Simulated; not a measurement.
Job for the program: R-CCSD(T)/aug-cc-pV(D+d)Z on HCl (SMILES Cl) with ghost functions, monomers drawn apart or pushed together. Files ending in .json are basis or fitting sets from the Basis Set Exchange.

Input:
```yaml
crystal:
  periodic: [false, false, false]
  atoms:
    - {symbol: Cl, position_ang: [-0.23466976, 0.31584645, -0.70187454]}
    - {symbol: H, position_ang: [-0.51165338, 0.48619689, 0.55671537]}
basis:
  gaussian:
    orbitals: aug-cc-pV_D+d_Z.json
    ghost_atoms:
      - {symbol: S, position_ang: [-0.86260529, 0.59821536, 2.67388782]}
      - {symbol: H, position_ang: [0.43139309, 0.36366670, 2.94815791]}
      - {symbol: H, position_ang: [-1.17715871, -0.70629500, 2.73695976]}
magnetization: {spin_polarized: false}
correlation: {method: ccsd_t, electrons: outside_noble_gas}
scf: {lower_state_search: off}
```

Program output:

```
WARN dft: RAYON_NUM_THREADS=1 ignored (pool sized by the plan → 1); use --threads N
Functional definition: HF
these checks for a lower state are left out or cut short: stability, starts, cluster_reference, orbital_swaps, neighbouring_geometries, increment
integrals: 0.08 GiB planned
740 factors; integrals over basis functions are off by at most 1.6e-3 eV
mean field: 0.14 GiB planned
mean field evaluation 1: about -12519.3978 eV, gradient 1.0e1 eV
mean field evaluation 2: about -12519.3980 eV, gradient 1.0e1 eV
mean field evaluation 4: about -12519.7994 eV, gradient 1.1e0 eV
mean field evaluation 8: about -12519.8065 eV, gradient 1.6e-5 eV
mean field -12519.80646733 eV, -460.0944014449 hartree, gradient 6.0e-7 eV, S^2 0.000000; 0 other end points of the search recorded, 0 dependent functions left out
5 core orbitals not correlated
reference -12519.80646733 eV, -460.0944014449 hartree; 4, 4 occupied and 82, 82 virtual orbitals, 740 factors
second order -4.44423825 eV of doubles, -0.00000000 eV of singles
coupled cluster: 0.26 GiB planned
cycle   1  -4.82246060 eV  change   -3.8e-1 eV  update   3.8e-2
cycle   2  -4.92833002 eV  change   -1.1e-1 eV  update   1.2e-2
cycle   3  -4.93694250 eV  change   -8.6e-3 eV  update   2.9e-3
cycle   4  -4.93675045 eV  change    1.9e-4 eV  update   6.6e-4
cycle   5  -4.93653615 eV  change    2.1e-4 eV  update   1.4e-4
cycle   6  -4.93650825 eV  change    2.8e-5 eV  update   4.6e-5
cycle   7  -4.93651127 eV  change   -3.0e-6 eV  update   1.4e-5
cycle   8  -4.93651265 eV  change   -1.4e-6 eV  update   4.2e-6
perturbative correction -0.12312306 eV, -0.0045246888 hartree
Total energy: -12524.86610304 eV, -460.2803396274 hartree
Checks for a lower state left out: stability, starts, cluster_reference, orbital_swaps, neighbouring_geometries, increment
```

The calculation finished and met its thresholds.

Cost: about 2.1 core-seconds (a rough figure).
